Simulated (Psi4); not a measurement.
# H4Si (silane) at PBE0/cc-pVDZ (density fitting, force field MMFF94)

We compute a structure relaxation of H4Si (silane). The job is set up through a Python script.

The results are computed with Psi4 1.11.

### Step 1. The structure to begin with

H4Si: 5 atoms, total charge 0, spin state singlet. SMILES: `[SiH4]`. The shape is built from the SMILES string. The run starts from this shape.

Bond lengths: Si1–H2 1.485 Å, Si1–H3 1.485 Å, Si1–H4 1.485 Å, Si1–H5 1.485 Å. Angles: H2–Si1–H3 109.5°, H2–Si1–H4 109.5°, H2–Si1–H5 109.5°, H3–Si1–H4 109.5°, H3–Si1–H5 109.5°, H4–Si1–H5 109.5°.

### Step 2. A structure relaxation at PBE0/cc-pVDZ (density fitting, force field MMFF94)

Contents of h4si.py:

```python
import psi4
from rdkit import Chem
from rdkit.Chem import AllChem

psi4.set_memory('1600 MB')
psi4.set_num_threads(1)
psi4.core.set_output_file('h4si.out', False)

rd = Chem.AddHs(Chem.MolFromSmiles('[SiH4]'))
AllChem.EmbedMolecule(rd, randomSeed=671)
AllChem.MMFFOptimizeMolecule(rd, maxIters=2000)
atoms = '\n'.join(Chem.MolToXYZBlock(rd).splitlines()[2:])
geom = psi4.geometry('0 1\n' + atoms + '\nsymmetry c1')

psi4.set_options(dict(basis='cc-pVDZ', geom_maxiter=60))

e = psi4.optimize("pbe0")
print('E =', round(e, 9))
geom.save_xyz_file('final.xyz', False)
```

On the command line:

```console
$ python h4si.py
```

h4si.out:

```text
gradient() will perform analytic gradient computation.

   => Loading Basis Set <=

    Name: CC-PVDZ
    Role: ORBITAL
    Keyword: BASIS

         ---------------------------------------------------------
                                   SCF
                              RKS Reference
                        1 Threads,   1525 MiB Core
         ---------------------------------------------------------

  ==> Geometry <==

    Molecular point group: c1
    Full point group: C1

    Geometry (in Angstrom), charge = 0, multiplicity = 1:

       Center              X                  Y                   Z               Mass
    ------------   -----------------  -----------------  -----------------  -----------------
         SI          -0.000000976080    -0.000001133512    -0.000000125946    27.976926534650
         H           -0.222357976080    -1.143482133512    -0.920999125946     1.007825032230
         H           -0.720189976080     1.194109866488    -0.510540125946     1.007825032230
         H            1.453100023920     0.295318866488     0.080640874054     1.007825032230
         H           -0.510524976080    -0.345915133512     1.350901874054     1.007825032230

  Running in c1 symmetry.

  Rotational constants: A =      2.84442  B =      2.84439  C =      2.84437 [cm^-1]
  Rotational constants: A =  85273.45525  B =  85272.80859  C =  85272.02181 [MHz]
  Nuclear repulsion =   21.264809279206233

  Charge       = 0
  Multiplicity = 1
  Electrons    = 18
  Nalpha       = 9
  Nbeta        = 9

  ==> Algorithm <==

  SCF Algorithm Type is DF.
  DIIS enabled.
  MOM disabled.
  Fractional occupation disabled.
  Guess Type is SAD.
  Energy threshold   = 1.00e-08
  Density threshold  = 1.00e-08
  Integral threshold = 1.00e-12

  ==> Primary Basis <==

  Basis Set: CC-PVDZ
    Blend: CC-PVDZ
    Number of shells: 20
    Number of basis functions: 38
    Number of Cartesian functions: 39
    Spherical Harmonics?: true
    Max angular momentum: 2

  ==> DFT Potential <==

   => LibXC <=

    Version 7.1.2

   => Composite Functional: PBE0 <=

    PBE0 Hyb-GGA Exchange-Correlation Functional

    Deriv               =              1
    GGA                 =           TRUE
    Meta                =          FALSE

    Exchange Hybrid     =           TRUE
    MP2 Hybrid          =          FALSE

   => Exchange Functionals <=

    0.7500   Perdew, Burke & Ernzerhof

   => Exact (HF) Exchange <=

    0.2500               HF

   => Correlation Functionals <=

    1.0000   Perdew, Burke & Ernzerhof

   => LibXC Density Thresholds  <==

    XC_HYB_GGA_XC_PBEH:  1.00E-15

   => Molecular Quadrature <=

    Radial Scheme          =       TREUTLER
    Pruning Scheme         =           NONE
    Nuclear Scheme         =       TREUTLER

    Blocking Scheme        =         OCTREE
    BS radius alpha        =              1
    Pruning alpha          =              1
    Radial Points          =             75
    Spherical Points       =            302
    Total Points           =         109201
    Total Blocks           =            881
    Max Points             =            255
    Max Functions          =             38
    Weights Tolerance      =       1.00E-15

   => Loading Basis Set <=

    Name: (CC-PVDZ AUX)
    Role: JKFIT
    Keyword: DF_BASIS_SCF

  ==> Integral Setup <==

  DFHelper Memory: AOs need 0.003 GiB; user supplied 0.998 GiB.
  SCF_SUBTYPE=INCORE selected. In-core MEM_DF algorithm will be used.
  Using in-core AOs.

  ==> MemDFJK: Density-Fitted J/K Matrices <==

    J tasked:                   Yes
    K tasked:                   Yes
    wK tasked:                   No
    Memory [MiB]:              1021
    Algorithm:                 Core
    Schwarz Cutoff:           1E-12
    Mask sparsity (%):       0.0000
    Fitting Condition:        1E-10

   => Auxiliary Basis Set <=

  Basis Set: (CC-PVDZ AUX)
    Blend: CC-PVDZ-JKFIT
    Number of shells: 72
    Number of basis functions: 204
    Number of Cartesian functions: 230
    Spherical Harmonics?: true
    Max angular momentum: 3

  Cached 100.0% of DFT collocation blocks in 0.120 [GiB].

  Minimum eigenvalue in the overlap matrix is 1.3542224580E-02.
  Reciprocal condition number of the overlap matrix is 3.4358156093E-03.
    Using symmetric orthogonalization.

  ==> Pre-Iterations <==

  SCF Guess: Superposition of Atomic Densities via on-the-fly atomic UHF (no occupation information).

   -------------------------
    Irrep   Nso     Nmo
   -------------------------
     A         38      38
   -------------------------
    Total      38      38
   -------------------------

  ==> Iterations <==

                           Total Energy        Delta E     RMS |[F,P]|

   @DF-RKS iter SAD:  -291.37727510758469   -2.91377e+02   0.00000e+00
   @DF-RKS iter   1:  -291.71935347285034   -3.42078e-01   4.16546e-03 ADIIS/DIIS
   @DF-RKS iter   2:  -291.73497176982255   -1.56183e-02   2.45317e-03 ADIIS/DIIS
   @DF-RKS iter   3:  -291.74154255115337   -6.57078e-03   9.08590e-05 DIIS
   @DF-RKS iter   4:  -291.74155342831426   -1.08772e-05   8.76285e-06 DIIS
   @DF-RKS iter   5:  -291.74155352961395   -1.01300e-07   4.04923e-07 DIIS
   @DF-RKS iter   6:  -291.74155352980813   -1.94177e-10   2.37992e-08 DIIS
   @DF-RKS iter   7:  -291.74155352980910   -9.66338e-13   3.49755e-09 DIIS
  Energy and wave function converged.

  ==> Post-Iterations <==

   Electrons on quadrature grid:
      Ntotal   =   18.0000015812 ; deviation = 1.581e-06

    Orbital Energies [Eh]
    ---------------------

    Doubly Occupied:

[... 12 lines left out ...]
    Final Occupation by Irrep:
[... 9 lines left out ...]
    Nuclear Repulsion Energy =             21.2648092792062329
[... 1 line left out ...]
    Two-Electron Energy =                 149.4246844782448989
[... 1 line left out ...]
    Empirical Dispersion Energy =           0.0000000000000000
[... 1 line left out ...]
    Total Energy =                       -291.7415535298090958
[... 15 lines left out ...]
 Dipole Y            :         -0.0000422            0.0000295           -0.0000128
[... 74 lines left out ...]
    Weights Tolerance      =       1.00E-15
[... 49 lines left out ...]
	Measures of convergence in internal coordinates in au.
[... 6 lines left out ...]
	  Convergence Criteria     1.00e-06 *    3.00e-04 *             o    1.20e-03 *             o~
[... 120 lines left out ...]
                           Total Energy        Delta E     RMS |[F,P]|
[... 2 lines left out ...]
   @DF-RKS iter   1:  -291.74174009114552   -1.06556e-02   9.35852e-05 DIIS
[... 1 line left out ...]
   @DF-RKS iter   3:  -291.74175270535181   -3.66687e-06   2.99426e-06 DIIS
[... 1 line left out ...]
   @DF-RKS iter   5:  -291.74175271198555   -1.26761e-11   4.06112e-09 DIIS
[... 7 lines left out ...]
    Final Occupation by Irrep:
[... 9 lines left out ...]
    Nuclear Repulsion Energy =             21.0763248272532557
[... 1 line left out ...]
    Two-Electron Energy =                 149.2136880541955861
[... 1 line left out ...]
    Empirical Dispersion Energy =           0.0000000000000000
[... 1 line left out ...]
    Total Energy =                       -291.7417527119856686
[... 15 lines left out ...]
 Dipole Y            :         -0.0000296            0.0000202           -0.0000094
[... 43 lines left out ...]
    Weights Tolerance      =       1.00E-15
[... 49 lines left out ...]
	Measures of convergence in internal coordinates in au.
[... 6 lines left out ...]
	  Convergence Criteria     1.00e-06 *    3.00e-04 *             o    1.20e-03 *             o
[... 89 lines left out ...]
                           Total Energy        Delta E     RMS |[F,P]|
[... 2 lines left out ...]
   @DF-RKS iter   1:  -291.74175301474736    8.85119e-04   7.80527e-06 DIIS
[... 1 line left out ...]
   @DF-RKS iter   3:  -291.74175310265520   -2.53640e-08   2.52212e-07 DIIS
[... 1 line left out ...]
  Energy and wave function converged.
[... 17 lines left out ...]
      10A      0.051725    11A      0.051726    12A      0.051727
      13A      0.083195    14A      0.280503    15A      0.280504
      16A      0.280504    17A      0.332164    18A      0.332164
[... 6 lines of this table left out ...]
      37A      1.985962    38A      1.985964

    Final Occupation by Irrep:
              A
    DOCC [     9 ]
    NA   [     9 ]
    NB   [     9 ]

  @DF-RKS Final Energy:  -291.74175310270277

   => Energetics <=

    Nuclear Repulsion Energy =             21.0918750439093081
    One-Electron Energy =                -445.2709213372363592
    Two-Electron Energy =                 149.2311255544987603
    DFT Exchange-Correlation Energy =     -16.7938323638744436
    Empirical Dispersion Energy =           0.0000000000000000
    VV10 Nonlocal Energy =                  0.0000000000000000
    Total Energy =                       -291.7417531027027735

Computation Completed

Properties will be evaluated at   0.000000,   0.000000,   0.000000 [a0]

Properties computed using the SCF density matrix

 Multipole Moments:

 ------------------------------------------------------------------------------------
     Multipole            Electronic (a.u.)      Nuclear  (a.u.)        Total (a.u.)
 ------------------------------------------------------------------------------------

 L = 1.  Multiply by 2.5417464519 to convert [e a0] to [Debye]
 Dipole X            :         -0.0000210            0.0000144           -0.0000065
 Dipole Y            :         -0.0000161            0.0000118           -0.0000043
 Dipole Z            :         -0.0000048            0.0000041           -0.0000007
 Magnitude           :                                                    0.0000079

 ------------------------------------------------------------------------------------

	total time  =          1 seconds =       0.02 minutes

         ------------------------------------------------------------
                                   SCF GRAD
         ------------------------------------------------------------

  ==> Geometry <==

    Molecular point group: c1
    Full point group: C1

    Geometry (in Angstrom), charge = 0, multiplicity = 1:

       Center              X                  Y                   Z               Mass
    ------------   -----------------  -----------------  -----------------  -----------------
         SI          -0.000000554926    -0.000000455144    -0.000000159274    27.976926534650
         H           -0.224186649824    -1.152857454070    -0.928544297853     1.007825032230
         H           -0.726103817692     1.203895565069    -0.514729386532     1.007825032230
         H            1.465018769868     0.297733552489     0.081304711473     1.007825032230
         H           -0.514712897769    -0.348759028817     1.361973394308     1.007825032230

  Nuclear repulsion =   21.091875043909308

   => Molecular Quadrature <=

    Radial Scheme          =       TREUTLER
    Pruning Scheme         =           NONE
    Nuclear Scheme         =       TREUTLER

    Blocking Scheme        =         OCTREE
    BS radius alpha        =              1
    Pruning alpha          =              1
    Radial Points          =             75
    Spherical Points       =            302
    Total Points           =         109158
    Total Blocks           =            885
    Max Points             =            256
    Max Functions          =             38
    Weights Tolerance      =       1.00E-15

  -Total Gradient:
     Atom            X                  Y                   Z
    ------   -----------------  -----------------  -----------------
       1       -0.000001028913    -0.000001182619     0.000000241943
       2       -0.000000384141    -0.000007441003    -0.000005986246
       3       -0.000003599286     0.000008201319    -0.000003154029
       4        0.000009987964     0.000002677579     0.000001123895
       5       -0.000003924169    -0.000001248814     0.000008388352

	total time  =          0 seconds =       0.00 minutes

    			-----------------------------------------

    			 OPTKING 3.0: for geometry optimizations

    			        with contributions from

    			-----------------------------------------

	                            ===> Fragment 1 <==

	 Z (Atomic Numbers)          Masses                          Geom
	      14.000000            27.976927         -0.00000105 -0.00000086 -0.00000030
	       1.000000             1.007825         -0.42365137 -2.17858485 -1.75469442
	       1.000000             1.007825         -1.37213735  2.27503290 -0.97269757
	       1.000000             1.007825          2.76848424  0.56263487  0.15364364
	       1.000000             1.007825         -0.97266641 -0.65905905  2.57375671

	 - Coordinate -           - BOHR/RAD -       - ANG/DEG -
	 R(1,2)           =         2.829251           1.497175
	 R(1,3)           =         2.829254           1.497177
	 R(1,4)           =         2.829254           1.497177
[... 18 lines of this table left out ...]
	 O(5,1,3,4)       =        -0.955324         -54.736052

	        --- Internal Coordinate Step in ANG or DEG, aJ/ANG or AJ/DEG ---
	-------------------------------------------------------------------------------
	           Coordinate      Previous         Force          Change          New
	           ----------      --------        ------          ------        ------
	               R(1,2)       1.49717       -0.00008       -0.00003       1.49715
	               R(1,3)       1.49718       -0.00008       -0.00003       1.49715
	               R(1,4)       1.49718       -0.00008       -0.00003       1.49715
[... 18 lines of this table left out ...]
	           O(5,1,3,4)     -54.73605        0.00000        0.00020     -54.73585
	-------------------------------------------------------------------------------

	                                 ==> Convergence Check <==

	Measures of convergence in internal coordinates in au.

	Criteria marked as inactive (o), active & met (*), and active & unmet ( ).

	----------------------------------------------------------------------------------------------
	   Step    Total Energy     Delta E     Max Force     RMS Force      Max Disp      RMS Disp
	----------------------------------------------------------------------------------------------
	  Convergence Criteria     1.00e-06 *    3.00e-04 *             o    1.20e-03 *             o
	----------------------------------------------------------------------------------------------
	     3    -291.74175310   -3.91e-07 *    1.01e-05 *    4.12e-06 o    5.29e-05 *    2.17e-05 o  ~
	----------------------------------------------------------------------------------------------

Next Geometry in Ang
	Fragment 1 (Ang)

	   Si   0.0000005683   0.0000013906  -0.0000001086
	    H  -0.2241843762  -1.1528344543  -0.9285274117
	    H  -0.7260930517   1.2038733341  -0.5147240909
	    H   1.4649930312   0.2977266364   0.0813058267
	    H  -0.5147013221  -0.3487547273   1.3619500467

    Final optimized geometry and variables:
    Molecular point group: c1
    Full point group: C1

    Geometry (in Angstrom), charge = 0, multiplicity = 1:

    SI          -0.000000554926    -0.000000455144    -0.000000159274
    H           -0.224186649824    -1.152857454070    -0.928544297853
    H           -0.726103817692     1.203895565069    -0.514729386532
    H            1.465018769868     0.297733552489     0.081304711473
    H           -0.514712897769    -0.348759028817     1.361973394308

[set-up sections that repeat, and orbital energies of the middle runs, are left out above]
```

On the terminal:

```text
Some dependencies such as QCElemental have not yet finished migration to pydantic v2. If issues are encountered please downgrade pydantic or upgrade QCElemental as appropriate
	Energy ratio indicates iffy step.
	Intrafrag trust radius decreased to   0.25.
Optimizer: Optimization complete!
E = -291.741753103
```

It took 5.1 s on 1 thread of AMD EPYC 9B45 (Zen 5), shared host; peak memory 0.47 GiB.

The path in brief:

```tsv
step	energy from the first frame kept (eV)	largest force (eV/Å)
0	0.0000	0.2269
1	-0.0054	0.0206
2	-0.0054	0.0005
```

After the run. Bond lengths: Si1–H2 1.497 Å, Si1–H3 1.497 Å, Si1–H4 1.497 Å, Si1–H5 1.497 Å. Angles: H2–Si1–H3 109.5°, H2–Si1–H4 109.5°, H2–Si1–H5 109.5°, H3–Si1–H4 109.5°, H3–Si1–H5 109.5°, H4–Si1–H5 109.5°.

### Step 3. Summary of results

At PBE0/cc-pVDZ (density fitting, force field MMFF94):

| quantity | value |
| --- | --- |
| total energy at the end | -291.74175 Eh |
| dipole moment | 0.00 D |
| HOMO energy | -9.78 eV |
| LUMO energy | 1.41 eV |
| HOMO–LUMO gap | 11.19 eV |

At the final geometry: Bond lengths: Si1–H2 1.497 Å, Si1–H3 1.497 Å, Si1–H4 1.497 Å, Si1–H5 1.497 Å. Angles: H2–Si1–H3 109.5°, H2–Si1–H4 109.5°, H2–Si1–H5 109.5°, H3–Si1–H4 109.5°, H3–Si1–H5 109.5°, H4–Si1–H5 109.5°. The optimisation took 3 steps and changed the energy by -0.005 eV.
